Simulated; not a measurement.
# Molecular dynamics of C2H5ClNOP

The input (input.yaml):

```yaml
crystal:
  periodic: [false, false, false]
  atoms:
    - { symbol: O, position_ang: [1.344664, -2.905591, -0.053921] }
    - { symbol: P, position_ang: [0.361565, -2.120423, 1.045921] }
    - { symbol: "N", position_ang: [0.226425, -0.569718, 0.218291] }
    - { symbol: C, position_ang: [-0.619984, 0.438165, 0.404569] }
    - { symbol: C, position_ang: [-0.455357, 1.692214, -0.356276] }
    - { symbol: Cl, position_ang: [-1.723836, 1.831444, -1.707996] }
    - { symbol: H, position_ang: [1.304472, -2.460675, -0.926708] }
    - { symbol: H, position_ang: [1.204833, -0.645759, 0.911664] }
    - { symbol: H, position_ang: [-1.49244, 0.347056, 1.083939] }
    - { symbol: H, position_ang: [-0.615514, 2.600197, 0.256227] }
    - { symbol: H, position_ang: [0.530472, 1.735891, -0.85501] }
basis:
  gaussian: { orbitals: def2-SVP }
hamiltonian:
  xc: pbe
  dispersion: d4
md:
  timestep: 0.5
  n_steps: 200
  ensemble: nve
  temperature: 300.0
  initial_velocities: maxwell_boltzmann
  seed: 8729
```

Command:

```bash
$ dft run input.yaml --threads 2 --pin off --max-ram 3072MiB --backend cpu --events-out ev --progress --plain --runs-dir out
```

It starts at the highest image of a converged band. Of that band: Neighbouring images differ by up to 1.4 eV, so the band resolves the path poorly. A vibrational analysis at the climbing image gives one clearly imaginary mode, 1170i cm⁻¹: a first-order saddle point.

Output, in part (step lines, the closing report, with atoms numbered from 0):

```
md step     0: t =     0.00 fs  T =   300.0 K  F+E_penalty+E_count = -27474.64518326 eV  E_kin = 0.349002 eV  conserved = -27474.29618126 eV  (32 SCF iters)
[... lines left out ...]
Total energy: -27474.94567930 eV, -1009.6856305273 hartree
Atom 0 at     1.076895    -2.801353    -0.300966 Å, force     2.168892     0.457425    -0.623337 eV/Å
Atom 1 at     0.269455    -2.020404     0.879720 Å, force    -1.476490     1.052012     0.915291 eV/Å
Atom 2 at     0.312448    -0.357324     0.373969 Å, force    -0.201369     0.671908    -1.195197 eV/Å
Atom 3 at    -0.427788     0.655058     0.662668 Å, force    -0.823931    -0.552987    -2.132749 eV/Å
Atom 4 at    -0.531189     1.836684    -0.284540 Å, force     0.564312     1.584495     0.832488 eV/Å
Atom 5 at    -1.591909     1.479065    -1.659864 Å, force    -0.575919    -0.553346    -0.728169 eV/Å
Atom 6 at     1.934706    -2.393766    -0.660269 Å, force    -1.196617    -0.389647     0.478259 eV/Å
Atom 7 at     0.913216    -1.081363     1.804182 Å, force     1.358206    -1.478722     0.880896 eV/Å
Atom 8 at    -1.408040     0.486160     1.122262 Å, force    -0.388453     0.085900     1.047073 eV/Å
Atom 9 at    -1.045948     2.719876     0.173392 Å, force     0.305931    -0.396877     0.282938 eV/Å
Atom 10 at     0.396675     2.253349    -0.727572 Å, force     0.265439    -0.480162     0.242509 eV/Å
Dipole moment:     0.387345     0.158525     0.242878 e Å
```

The steps, from the saved trajectory:

```json
{"time (fs)": "0.0", "T (K)": "300", "potential energy less start (eV)": "0.000", "conserved less start (meV/atom)": "0.00"}
{"time (fs)": "3.0", "T (K)": "219", "potential energy less start (eV)": "0.096", "conserved less start (meV/atom)": "0.14"}
{"time (fs)": "6.0", "T (K)": "231", "potential energy less start (eV)": "0.082", "conserved less start (meV/atom)": "0.11"}
{"time (fs)": "9.0", "T (K)": "343", "potential energy less start (eV)": "-0.048", "conserved less start (meV/atom)": "0.14"}
{"time (fs)": "12.0", "T (K)": "774", "potential energy less start (eV)": "-0.550", "conserved less start (meV/atom)": "0.12"}
{"time (fs)": "15.0", "T (K)": "1346", "potential energy less start (eV)": "-1.217", "conserved less start (meV/atom)": "-0.01"}
{"time (fs)": "18.0", "T (K)": "1483", "potential energy less start (eV)": "-1.378", "conserved less start (meV/atom)": "-0.11"}
{"time (fs)": "21.0", "T (K)": "1052", "potential energy less start (eV)": "-0.874", "conserved less start (meV/atom)": "0.09"}
{"time (fs)": "24.0", "T (K)": "655", "potential energy less start (eV)": "-0.412", "conserved less start (meV/atom)": "0.13"}
{"time (fs)": "27.0", "T (K)": "500", "potential energy less start (eV)": "-0.232", "conserved less start (meV/atom)": "0.05"}
{"time (fs)": "30.0", "T (K)": "434", "potential energy less start (eV)": "-0.155", "conserved less start (meV/atom)": "0.09"}
{"time (fs)": "33.0", "T (K)": "428", "potential energy less start (eV)": "-0.147", "conserved less start (meV/atom)": "0.18"}
{"time (fs)": "36.0", "T (K)": "927", "potential energy less start (eV)": "-0.730", "conserved less start (meV/atom)": "-0.09"}
{"time (fs)": "39.0", "T (K)": "1125", "potential energy less start (eV)": "-0.960", "conserved less start (meV/atom)": "0.01"}
{"time (fs)": "42.0", "T (K)": "995", "potential energy less start (eV)": "-0.808", "conserved less start (meV/atom)": "0.11"}
{"time (fs)": "45.0", "T (K)": "1053", "potential energy less start (eV)": "-0.876", "conserved less start (meV/atom)": "0.01"}
{"time (fs)": "48.0", "T (K)": "1058", "potential energy less start (eV)": "-0.882", "conserved less start (meV/atom)": "0.03"}
{"time (fs)": "51.0", "T (K)": "774", "potential energy less start (eV)": "-0.552", "conserved less start (meV/atom)": "-0.08"}
{"time (fs)": "54.0", "T (K)": "418", "potential energy less start (eV)": "-0.135", "conserved less start (meV/atom)": "0.23"}
{"time (fs)": "57.0", "T (K)": "793", "potential energy less start (eV)": "-0.574", "conserved less start (meV/atom)": "-0.01"}
{"time (fs)": "60.0", "T (K)": "981", "potential energy less start (eV)": "-0.792", "conserved less start (meV/atom)": "-0.02"}
{"time (fs)": "63.0", "T (K)": "1009", "potential energy less start (eV)": "-0.824", "conserved less start (meV/atom)": "0.10"}
{"time (fs)": "66.0", "T (K)": "1150", "potential energy less start (eV)": "-0.989", "conserved less start (meV/atom)": "0.02"}
{"time (fs)": "69.0", "T (K)": "1206", "potential energy less start (eV)": "-1.055", "conserved less start (meV/atom)": "-0.07"}
{"time (fs)": "72.0", "T (K)": "872", "potential energy less start (eV)": "-0.664", "conserved less start (meV/atom)": "0.06"}
{"time (fs)": "75.0", "T (K)": "518", "potential energy less start (eV)": "-0.252", "conserved less start (meV/atom)": "0.13"}
{"time (fs)": "78.0", "T (K)": "489", "potential energy less start (eV)": "-0.219", "conserved less start (meV/atom)": "0.04"}
{"time (fs)": "81.0", "T (K)": "627", "potential energy less start (eV)": "-0.378", "conserved less start (meV/atom)": "0.17"}
{"time (fs)": "84.0", "T (K)": "1094", "potential energy less start (eV)": "-0.923", "conserved less start (meV/atom)": "0.02"}
{"time (fs)": "87.0", "T (K)": "1469", "potential energy less start (eV)": "-1.361", "conserved less start (meV/atom)": "-0.10"}
{"time (fs)": "90.0", "T (K)": "1325", "potential energy less start (eV)": "-1.192", "conserved less start (meV/atom)": "0.02"}
{"time (fs)": "93.0", "T (K)": "867", "potential energy less start (eV)": "-0.659", "conserved less start (meV/atom)": "0.06"}
{"time (fs)": "96.0", "T (K)": "513", "potential energy less start (eV)": "-0.247", "conserved less start (meV/atom)": "0.09"}
{"time (fs)": "99.0", "T (K)": "481", "potential energy less start (eV)": "-0.209", "conserved less start (meV/atom)": "0.14"}
```

The run went to its last step. The conserved energy stayed within 0.32 meV per atom of its start (net change 0.12 meV per atom), so the integration is sound. The kinetic energy rose, since the run started high on the potential surface and went downhill. A run of 0.1 ps of so small a system gives no equilibrium averages. The orbitals stay closed-shell, which can raise the energy where a bond breaks towards radicals; this wasn't checked here.

Between its relaxed ends the band would form N3–H8 and break P2–H8. These pairs go: N3–H8 1.20 → 1.71 Å, P2–H8 1.70 → 1.47 Å. In the last frame they stand as before the step (other bonds may differ from the relaxed reactants and products). These pairs come and go: their bonding changes 5 times, last at 65 of 100 fs, so the outcome isn't settled. It ends as one piece, C2H5ClNOP. Pairs count as bonded within 1.25 times the sum of covalent radii (0.12 Å more for H–H).

Last frame:

```xyz
11
Properties=species:S:1:pos:R:3
O 1.077 -2.801 -0.301
P 0.270 -2.020 0.880
N 0.312 -0.357 0.374
C -0.428 0.655 0.663
C -0.531 1.837 -0.284
Cl -1.592 1.479 -1.660
H 1.935 -2.394 -0.660
H 0.913 -1.081 1.804
H -1.408 0.486 1.122
H -1.046 2.720 0.173
H 0.397 2.253 -0.728
```

The run took 4.7 min on 2 threads of Intel(R) Xeon(R) Platinum 8488C (Sapphire Rapids), on a shared host, peak memory 0.17 GiB.
